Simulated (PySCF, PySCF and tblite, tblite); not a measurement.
# C4H11N: conformers and averaged spectra, part 2 of 3

PySCF and tblite. Atoms count from 0.

## Step 9: Couplings, conformer 1: B3LYP/pcJ-1

What the job is given:

```
{"job": {"xc": "B3LYP", "basis": "pcJ-1", "kind": "j"}, "charge": 0, "multiplicity": 1}
C      1.981632     0.280433     0.198228
C      0.757681    -0.601793     0.029278
N     -0.423390     0.110543    -0.410400
C     -1.464830    -0.784630    -0.840828
C     -0.908158     1.071550     0.545785
H      2.870371    -0.335787     0.402685
H      2.163035     0.860543    -0.719776
H      1.878236     0.988435     1.034525
H      0.566831    -1.161386     0.977506
H      0.978424    -1.367974    -0.732429
H     -1.091009    -1.450269    -1.634392
H     -2.310511    -0.212578    -1.253514
H     -1.863696    -1.428175    -0.021774
H     -1.771593     1.611586     0.127605
H     -1.233719     0.608875     1.507414
H     -0.136904     1.819572     0.778675
```

What it wrote:

```text
coarse grid: 12232 points
cycle   1  E = -213.7185567658  dE =  2.103e-01  |g| = 4.197e-01  |ddm| = 2.850e+00
cycle   2  E = -213.6948797463  dE =  2.368e-02  |g| = 5.203e-01  |ddm| = 9.720e-01
cycle   3  E = -213.7643974952  dE = -6.952e-02  |g| = 6.939e-02  |ddm| = 5.900e-01
cycle   4  E = -213.7650163209  dE = -6.188e-04  |g| = 4.015e-02  |ddm| = 7.694e-02
cycle   5  E = -213.7653262794  dE = -3.100e-04  |g| = 5.117e-03  |ddm| = 3.121e-02
cycle   6  E = -213.7653309262  dE = -4.647e-06  |g| = 1.294e-03  |ddm| = 4.716e-03
final grid: 114920 points
cycle   7  E = -213.8054772116  dE = -8.618e-05  |g| = 6.524e-03  |ddm| = 1.918e-02
cycle   8  E = -213.8054712172  dE =  5.994e-06  |g| = 8.054e-03  |ddm| = 1.179e-02
cycle   9  E = -213.8054878255  dE = -1.661e-05  |g| = 5.349e-04  |ddm| = 6.982e-03
cycle  10  E = -213.8054878338  dE = -8.246e-09  |g| = 5.024e-04  |ddm| = 8.286e-04
cycle  11  E = -213.8054878828  dE = -4.907e-08  |g| = 3.820e-05  |ddm| = 3.926e-04
cycle  12  E = -213.8054878831  dE = -2.547e-10  |g| = 1.590e-05  |ddm| = 3.935e-05
converged SCF energy = -213.8054878831

Indirect spin-spin couplings (Hz)
  i      j    bonds     total        FC       PSO       DSO        SD
  0 C    1 C    1     41.223    41.503    -0.473     0.194         -
  0 C    2 N    2     -3.280    -3.375     0.093    -0.008     0.009
  0 C    3 C    3      5.052     5.077     0.059    -0.084         -
  0 C    4 C    3      0.381     0.418    -0.038     0.001         -
  0 C    5 H    1    131.109   129.250     1.266     0.592         -
  0 C    6 H    1    134.006   132.271     1.103     0.632         -
  0 C    7 H    1    131.790   129.938     1.209     0.642         -
  0 C    8 H    2     -0.569    -0.520     0.119    -0.168         -
  0 C    9 H    2     -4.345    -4.284     0.106    -0.167         -
  0 C   10 H    4      0.714     0.743     0.193    -0.222         -
  0 C   11 H    4      1.016     1.038     0.317    -0.339         -
  0 C   12 H    4     -0.204    -0.185     0.274    -0.293         -
  0 C   13 H    4      1.197     1.225     0.284    -0.312         -
  0 C   14 H    4      0.539     0.549     0.130    -0.141         -
  0 C   15 H    4      0.223     0.179    -0.225     0.269         -
  1 C    2 N    1     -5.449    -5.374     0.609    -0.108    -0.576
  1 C    3 C    2      0.428     0.701    -0.264    -0.009         -
  1 C    4 C    2     -0.293    -0.073    -0.208    -0.012         -
  1 C    5 H    2     -0.907    -0.921     0.151    -0.137         -
  1 C    6 H    2     -5.221    -5.227     0.130    -0.124         -
  1 C    7 H    2     -4.760    -4.747     0.132    -0.145         -
  1 C    8 H    1    130.129   128.679     0.464     0.986         -
  1 C    9 H    1    138.378   136.955     0.453     0.970         -
  1 C   10 H    3      2.336     2.389    -0.102     0.049         -
  1 C   11 H    3     12.577    12.633     0.464    -0.520         -
  1 C   12 H    3      2.838     2.886    -0.029    -0.020         -
  1 C   13 H    3     11.200    11.247     0.477    -0.524         -
  1 C   14 H    3      3.317     3.328     0.005    -0.016         -
  1 C   15 H    3      1.011     1.075    -0.070     0.006         -
  2 N    3 C    1     -5.805    -5.733     0.571    -0.094    -0.549
  2 N    4 C    1     -5.229    -5.164     0.578    -0.096    -0.546
  2 N    5 H    3     -7.350    -7.391    -0.103     0.159    -0.015
  2 N    6 H    3     -1.583    -1.591     0.062    -0.057     0.003
  2 N    7 H    3     -0.512    -0.483    -0.051     0.006     0.016
  2 N    8 H    2      0.429     0.574    -0.201     0.046     0.010
  2 N    9 H    2     -1.326    -1.241    -0.092     0.001     0.006
  2 N   10 H    2     -2.207    -2.095    -0.147     0.039    -0.004
  2 N   11 H    2     -2.373    -2.256    -0.156     0.041    -0.001
  2 N   12 H    2     -0.093     0.098    -0.276     0.078     0.008
  2 N   13 H    2     -1.977    -1.851    -0.162     0.037    -0.001
  2 N   14 H    2      0.128     0.315    -0.265     0.072     0.007
  2 N   15 H    2     -2.249    -2.149    -0.131     0.033    -0.003
  3 C    4 C    2      0.085     0.353    -0.245    -0.024         -
  3 C    5 H    4      0.198     0.202     0.318    -0.322         -
  3 C    6 H    4     -0.350    -0.330     0.230    -0.250         -
  3 C    7 H    4     -0.275    -0.251     0.313    -0.337         -
  3 C    8 H    3      1.487     1.537     0.012    -0.062         -
  3 C    9 H    3      3.641     3.679    -0.142     0.104         -
  3 C   10 H    1    140.636   139.233     0.670     0.733         -
  3 C   11 H    1    140.725   139.318     0.679     0.728         -
  3 C   12 H    1    131.404   129.962     0.682     0.760         -
  3 C   13 H    3      2.495     2.544    -0.054     0.005         -
  3 C   14 H    3      2.757     2.803     0.028    -0.074         -
  3 C   15 H    3     13.418    13.468     0.506    -0.555         -
  4 C    7 H    4      0.344     0.339    -0.198     0.203         -
  4 C    8 H    3      3.980     3.965     0.028    -0.013         -
  4 C    9 H    3      9.304     9.352     0.506    -0.554         -
  4 C   10 H    3     12.714    12.778     0.497    -0.561         -
  4 C   11 H    3      2.061     2.118    -0.054    -0.003         -
  4 C   12 H    3      3.058     3.112     0.014    -0.068         -
  4 C   13 H    1    140.888   139.452     0.692     0.744         -
  4 C   14 H    1    130.814   129.342     0.690     0.782         -
  4 C   15 H    1    141.273   139.848     0.657     0.768         -
  5 H    6 H    2    -14.166   -14.232     2.664    -2.597         -
  5 H    7 H    2    -14.884   -14.989     2.561    -2.455         -
  5 H    8 H    3      1.718     1.809     0.363    -0.454         -
  5 H    9 H    3      4.950     5.044     0.112    -0.206         -
  5 H   11 H    5      0.170     0.241     1.289    -1.359         -
  5 H   13 H    5     -0.215    -0.126     1.464    -1.552         -
  5 H   14 H    5     -0.196    -0.116     0.973    -1.052         -
  5 H   15 H    5     -0.191    -0.156     0.981    -1.015         -
  6 H    7 H    2    -12.767   -12.865     2.513    -2.415         -
  6 H    8 H    3     15.337    15.438     2.651    -2.752         -
  6 H    9 H    3      3.779     3.882     0.429    -0.532         -
  6 H   11 H    5     -0.174    -0.104     0.819    -0.889         -
  7 H    8 H    3      5.643     5.741     0.243    -0.340         -
  7 H    9 H    3     16.785    16.903     2.636    -2.754         -
  7 H   11 H    5     -0.163    -0.082     1.119    -1.200         -
  7 H   13 H    5     -0.156    -0.095     0.888    -0.949         -
  7 H   15 H    5     -0.279    -0.487    -2.534     2.742         -
  8 H    9 H    2    -13.392   -13.493     1.753    -1.653         -
  8 H   11 H    4     -0.791    -0.666     1.655    -1.780         -
  8 H   12 H    4      0.429     0.420    -1.037     1.046         -
  8 H   13 H    4     -0.705    -0.591     1.642    -1.756         -
  8 H   14 H    4      0.869     0.831    -1.206     1.244         -
  8 H   15 H    4      0.338     0.458     0.491    -0.610         -
  9 H   10 H    4     -0.300    -0.397    -1.938     2.035         -
  9 H   11 H    4      0.801     0.916     1.517    -1.633         -
  9 H   12 H    4      0.222     0.318     0.256    -0.352         -
  9 H   13 H    4      1.625     1.714     1.911    -2.000         -
  9 H   14 H    4     -0.628    -0.510     1.580    -1.698         -
 10 H   11 H    2    -14.664   -14.675     2.358    -2.348         -
 10 H   12 H    2    -11.228   -11.276     2.270    -2.222         -
 10 H   13 H    4      0.806     0.935     1.564    -1.693         -
 10 H   14 H    4     -0.772    -0.640     1.699    -1.831         -
 10 H   15 H    4      2.781     2.870     1.923    -2.011         -
 11 H   12 H    2    -11.369   -11.414     2.272    -2.227         -
 11 H   13 H    4     -0.241    -0.293    -1.567     1.618         -
 11 H   14 H    4      0.346     0.466     0.627    -0.746         -
 11 H   15 H    4      0.683     0.806     1.516    -1.638         -
 12 H   13 H    4      0.308     0.427     0.567    -0.686         -
 12 H   14 H    4      0.667     0.672    -0.992     0.988         -
 12 H   15 H    4     -0.805    -0.677     1.692    -1.820         -
 13 H   14 H    2    -11.703   -11.752     2.244    -2.195         -
 13 H   15 H    2    -15.173   -15.202     2.261    -2.231         -
 14 H   15 H    2    -10.954   -11.012     2.194    -2.136         -
```

Run time: 39 s. Hardware: 1 thread of AMD EPYC 7B13, shared host; peak memory 1.1 GiB.

In short: HOMO -5.82 eV, LUMO 1.19 eV; dipole 0.40 D.

## Step 10: Couplings, conformer 2: B3LYP/pcJ-1

What the job is given:

```
{"job": {"xc": "B3LYP", "basis": "pcJ-1", "kind": "j"}, "charge": 0, "multiplicity": 1}
C      1.646329    -0.594717    -0.312228
C      0.528175    -0.683973     0.726079
N     -0.684166     0.055644     0.448559
C     -1.439550    -0.423602    -0.676880
C     -0.536732     1.485496     0.467518
H      2.513043    -1.194301     0.005443
H      1.324224    -0.974568    -1.294220
H      1.994139     0.440817    -0.450710
H      0.912394    -0.340290     1.702314
H      0.248487    -1.742806     0.866277
H     -2.437973     0.043189    -0.684513
H     -1.582438    -1.513131    -0.598413
H     -0.974955    -0.215649    -1.667555
H     -1.529342     1.964671     0.465199
H     -0.018364     1.798730     1.387956
H      0.029130     1.903432    -0.396237
```

What it wrote:

```text
coarse grid: 12232 points
cycle   1  E = -213.7157864104  dE =  2.021e-01  |g| = 4.231e-01  |ddm| = 2.844e+00
cycle   2  E = -213.6946809198  dE =  2.111e-02  |g| = 5.139e-01  |ddm| = 9.639e-01
cycle   3  E = -213.7624294216  dE = -6.775e-02  |g| = 6.471e-02  |ddm| = 5.685e-01
cycle   4  E = -213.7629817655  dE = -5.523e-04  |g| = 3.603e-02  |ddm| = 7.144e-02
cycle   5  E = -213.7632257480  dE = -2.440e-04  |g| = 7.357e-03  |ddm| = 3.084e-02
cycle   6  E = -213.7632361245  dE = -1.038e-05  |g| = 1.063e-03  |ddm| = 6.867e-03
cycle   7  E = -213.7632363659  dE = -2.414e-07  |g| = 3.982e-04  |ddm| = 1.206e-03
final grid: 114920 points
cycle   8  E = -213.8039226064  dE = -9.498e-05  |g| = 6.498e-03  |ddm| = 2.102e-02
cycle   9  E = -213.8039171294  dE =  5.477e-06  |g| = 7.927e-03  |ddm| = 1.200e-02
cycle  10  E = -213.8039331631  dE = -1.603e-05  |g| = 5.590e-04  |ddm| = 7.015e-03
cycle  11  E = -213.8039331810  dE = -1.792e-08  |g| = 4.778e-04  |ddm| = 8.035e-04
cycle  12  E = -213.8039332243  dE = -4.325e-08  |g| = 5.633e-05  |ddm| = 3.834e-04
cycle  13  E = -213.8039332249  dE = -6.374e-10  |g| = 9.710e-06  |ddm| = 6.377e-05
converged SCF energy = -213.8039332249

Indirect spin-spin couplings (Hz)
  i      j    bonds     total        FC       PSO       DSO        SD
  0 C    1 C    1     35.777    36.067    -0.485     0.195         -
  0 C    2 N    2      0.351     0.445     0.013    -0.000    -0.107
  0 C    3 C    3      2.048     2.058    -0.004    -0.005         -
  0 C    4 C    3      2.023     2.033    -0.004    -0.006         -
  0 C    5 H    1    131.136   129.238     1.298     0.600         -
  0 C    6 H    1    131.478   129.575     1.254     0.649         -
  0 C    7 H    1    131.415   129.512     1.255     0.649         -
  0 C    8 H    2     -1.025    -0.964     0.109    -0.170         -
  0 C    9 H    2     -1.015    -0.953     0.108    -0.169         -
  0 C   10 H    4     -0.700    -0.689     0.338    -0.349         -
  0 C   11 H    4      0.470     0.460     0.088    -0.077         -
  0 C   13 H    4     -0.698    -0.688     0.338    -0.348         -
  0 C   14 H    4      0.463     0.453     0.090    -0.079         -
  1 C    2 N    1     -6.823    -6.530     0.416    -0.109    -0.601
  1 C    3 C    2      0.872     1.130    -0.242    -0.017         -
  1 C    4 C    2      0.872     1.131    -0.243    -0.017         -
  1 C    5 H    2     -1.018    -1.046     0.159    -0.132         -
  1 C    6 H    2     -4.259    -4.245     0.113    -0.127         -
  1 C    7 H    2     -4.267    -4.253     0.113    -0.127         -
  1 C    8 H    1    138.600   137.208     0.438     0.953         -
  1 C    9 H    1    138.605   137.213     0.439     0.953         -
  1 C   10 H    3     10.455    10.509     0.459    -0.513         -
  1 C   11 H    3      2.677     2.694    -0.089     0.072         -
  1 C   12 H    3      0.602     0.661     0.046    -0.105         -
  1 C   13 H    3     10.478    10.532     0.459    -0.513         -
  1 C   14 H    3      2.669     2.687    -0.088     0.071         -
  1 C   15 H    3      0.615     0.674     0.045    -0.104         -
  2 N    3 C    1     -7.026    -6.945     0.541    -0.097    -0.526
  2 N    4 C    1     -7.029    -6.949     0.542    -0.097    -0.525
  2 N    5 H    3     -3.543    -3.600    -0.087     0.167    -0.023
  2 N    6 H    3     -0.852    -0.855    -0.025     0.010     0.018
  2 N    7 H    3     -0.856    -0.860    -0.024     0.009     0.018
  2 N    8 H    2     -2.300    -2.227    -0.089     0.001     0.015
  2 N    9 H    2     -2.329    -2.258    -0.088     0.001     0.015
  2 N   10 H    2     -2.876    -2.753    -0.163     0.036     0.003
  2 N   11 H    2     -1.793    -1.655    -0.169     0.034    -0.003
  2 N   12 H    2     -0.118     0.076    -0.277     0.074     0.009
  2 N   13 H    2     -2.863    -2.739    -0.163     0.036     0.003
  2 N   14 H    2     -1.803    -1.665    -0.169     0.034    -0.003
  2 N   15 H    2     -0.118     0.076    -0.277     0.074     0.009
  3 C    4 C    2      1.147     1.411    -0.237    -0.027         -
  3 C    5 H    4      0.152     0.178     0.284    -0.310         -
  3 C    8 H    3      9.516     9.573     0.488    -0.544         -
  3 C    9 H    3      2.066     2.079    -0.031     0.019         -
  3 C   10 H    1    140.921   139.499     0.686     0.736         -
  3 C   11 H    1    138.499   137.057     0.693     0.749         -
  3 C   12 H    1    132.479   131.012     0.687     0.779         -
  3 C   13 H    3      1.533     1.576    -0.025    -0.018         -
  3 C   14 H    3     11.906    11.950     0.515    -0.558         -
  3 C   15 H    3      2.486     2.516     0.039    -0.069         -
  4 C    8 H    3      2.106     2.119    -0.033     0.020         -
  4 C    9 H    3      9.522     9.578     0.488    -0.544         -
  4 C   10 H    3      1.519     1.562    -0.025    -0.019         -
  4 C   11 H    3     11.907    11.951     0.515    -0.559         -
  4 C   12 H    3      2.507     2.537     0.039    -0.068         -
  4 C   13 H    1    140.912   139.490     0.686     0.736         -
  4 C   14 H    1    138.537   137.095     0.692     0.749         -
  4 C   15 H    1    132.472   131.005     0.688     0.779         -
  5 H    6 H    2    -14.700   -14.815     2.570    -2.456         -
  5 H    7 H    2    -14.702   -14.816     2.570    -2.456         -
  5 H    8 H    3      2.918     3.002     0.277    -0.361         -
  5 H    9 H    3      2.911     2.995     0.277    -0.361         -
  5 H   10 H    5     -0.259    -0.173     1.455    -1.541         -
  5 H   12 H    5     -0.251    -0.201     0.931    -0.981         -
  5 H   13 H    5     -0.255    -0.169     1.454    -1.540         -
  5 H   15 H    5     -0.252    -0.202     0.929    -0.979         -
  6 H    7 H    2    -12.857   -12.983     2.449    -2.322         -
  6 H    8 H    3     16.449    16.562     2.631    -2.744         -
  6 H    9 H    3      4.466     4.572     0.343    -0.450         -
  6 H   10 H    5     -0.182    -0.125     0.989    -1.046         -
  7 H    8 H    3      4.460     4.566     0.344    -0.450         -
  7 H    9 H    3     16.451    16.565     2.631    -2.744         -
  7 H   13 H    5     -0.184    -0.127     0.987    -1.045         -
  8 H    9 H    2    -16.195   -16.252     1.841    -1.784         -
  8 H   10 H    4      0.827     0.913     1.816    -1.903         -
  8 H   11 H    4      0.656     0.770     1.484    -1.597         -
  8 H   12 H    4     -0.366    -0.230     1.785    -1.921         -
  8 H   13 H    4      0.587     0.699     1.391    -1.503         -
  8 H   14 H    4     -0.230    -0.306    -1.733     1.809         -
  8 H   15 H    4      0.226     0.360     0.747    -0.882         -
  9 H   10 H    4      0.580     0.693     1.388    -1.500         -
  9 H   11 H    4     -0.230    -0.306    -1.727     1.803         -
  9 H   12 H    4      0.229     0.363     0.758    -0.892         -
  9 H   13 H    4      0.827     0.913     1.815    -1.902         -
  9 H   14 H    4      0.665     0.779     1.479    -1.592         -
  9 H   15 H    4     -0.369    -0.233     1.786    -1.923         -
 10 H   11 H    2    -15.148   -15.157     2.308    -2.300         -
 10 H   12 H    2    -11.299   -11.355     2.209    -2.153         -
 10 H   13 H    4     -0.240    -0.272    -1.423     1.456         -
 10 H   14 H    4      0.746     0.868     1.562    -1.684         -
 10 H   15 H    4      0.675     0.789     0.602    -0.716         -
 11 H   12 H    2    -11.158   -11.207     2.206    -2.157         -
 11 H   13 H    4      0.749     0.871     1.564    -1.686         -
 11 H   14 H    4      2.770     2.857     1.918    -2.005         -
 11 H   15 H    4     -0.718    -0.589     1.677    -1.806         -
 12 H   13 H    4      0.676     0.790     0.595    -0.709         -
 12 H   14 H    4     -0.720    -0.591     1.678    -1.807         -
 12 H   15 H    4      1.074     1.088    -0.983     0.969         -
 13 H   14 H    2    -15.150   -15.159     2.307    -2.299         -
 13 H   15 H    2    -11.299   -11.355     2.208    -2.152         -
 14 H   15 H    2    -11.140   -11.188     2.205    -2.157         -
```

Wall time 39 s (1 thread of AMD EPYC 7B13, shared host); peak memory 1.1 GiB.

This run: HOMO -5.60 eV, LUMO 1.08 eV; dipole 0.49 D.

[end of part 2 of 3]
